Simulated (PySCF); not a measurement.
Molecule: 2-methoxyethanol, C3H8O2.

Structure with atom numbers: `[CH3:1][O:2][CH2:3][CH2:4][OH:5]`. Each H is labelled by its parent atom.

Geometry PBE0-D3(BJ)/def2-SVP throughout; GIAO in PySCF 2.14.0 with density-fitted response routines, gas phase, one conformer, non-relativistic; equivalent atoms averaged; functional PBE0.

Q: How do the absolute shieldings σ depend on the basis set? (ppm; last column core-seconds on shared hosts with different chips, so compare them loosely)

A: 
| basis set | functions | C3 | C4 | C1 | O5 | O2 | H(C4) | H(C1) | H(C3) | H(O5) | core-s |
| --- | --- | --- | --- | --- | --- | --- | --- | --- | --- | --- | --- |
| STO-3G | 33 | 178.3 | 184.7 | 185.1 | 354.6 | 380.5 | 30.61 | 30.90 | 31.02 | 34.02 | 1.6 |
| 6-31G | 61 | 127.9 | 140.7 | 143.0 | 310.3 | 320.8 | 28.81 | 29.16 | 29.34 | 31.50 | 3.1 |
| pcSseg-0 | 61 | 114.3 | 128.3 | 130.6 | 323.9 | 338.1 | 28.85 | 29.24 | 29.48 | 32.36 | 5.8 |
| 6-31G* | 86 | 123.6 | 135.1 | 137.8 | 315.0 | 325.4 | 28.39 | 28.68 | 28.79 | 31.06 | 4.2 |
| def2-SVP | 110 | 122.0 | 134.9 | 137.5 | 322.7 | 328.2 | 27.93 | 28.21 | 28.38 | 30.49 | 5 |
| cc-pVDZ | 110 | 123.3 | 136.4 | 140.0 | 319.7 | 324.2 | 27.82 | 28.08 | 28.25 | 30.68 | 12 |
| pcSseg-1 | 125 | 108.8 | 121.4 | 124.8 | 310.2 | 319.7 | 27.66 | 27.91 | 28.14 | 29.95 | 10 |
| 6-311+G(2d,p) | 183 | 112.0 | 124.3 | 128.2 | 307.8 | 314.4 | 27.90 | 28.14 | 28.21 | 30.31 | 10 |
| aug-cc-pVDZ | 187 | 122.6 | 134.5 | 138.8 | 315.6 | 322.1 | 27.72 | 27.92 | 28.03 | 29.97 | 25 |
| def2-TZVP | 203 | 110.3 | 122.8 | 127.2 | 310.4 | 316.8 | 27.90 | 28.14 | 28.21 | 30.34 | 13 |
| IGLO-III | 255 | 106.2 | 119.1 | 123.3 | 307.4 | 314.2 | 27.77 | 27.98 | 28.07 | 29.92 | 37 |
| cc-pVTZ | 262 | 111.7 | 124.4 | 128.3 | 310.6 | 317.2 | 27.74 | 27.96 | 28.06 | 29.95 | 38 |
| pcSseg-2 | 292 | 105.7 | 118.6 | 122.8 | 307.8 | 315.0 | 27.65 | 27.87 | 27.98 | 29.59 | 23 |

Q: Which nucleus moves most, in ppm?

A: C3 (sp3 CH2 bonded to O): from 105.7 ppm with pcSseg-2 to 178.3 ppm with STO-3G. The smallest spread is 2.97 ppm, at H(C4). Proton shifts span only some 12 ppm, so a few tenths of a ppm matter as much there as several ppm in carbon.

Q: Taking the largest basis, pcSseg-2 (292 functions), as the yardstick, rank the others by their worst heavy-atom deviation.

A: IGLO-III 0.8 ppm (255 functions), def2-TZVP 4.6 ppm (203 functions), pcSseg-1 4.7 ppm (125 functions), cc-pVTZ 5.9 ppm (262 functions), 6-311+G(2d,p) 6.2 ppm (183 functions), def2-SVP 16.3 ppm (110 functions), aug-cc-pVDZ 16.8 ppm (187 functions), 6-31G* 17.8 ppm (86 functions), cc-pVDZ 17.8 ppm (110 functions), 6-31G 22.2 ppm (61 functions), pcSseg-0 23.1 ppm (61 functions), STO-3G 72.6 ppm (33 functions).

A small basis that lands close on one nucleus may do so by chance; judge by the trend and by all nuclei.

Hardware used for the timed runs behind this: one thread of Intel Xeon 6975P-C or Intel Xeon Platinum 8259CL (where recorded). Some machines were shared with other jobs.
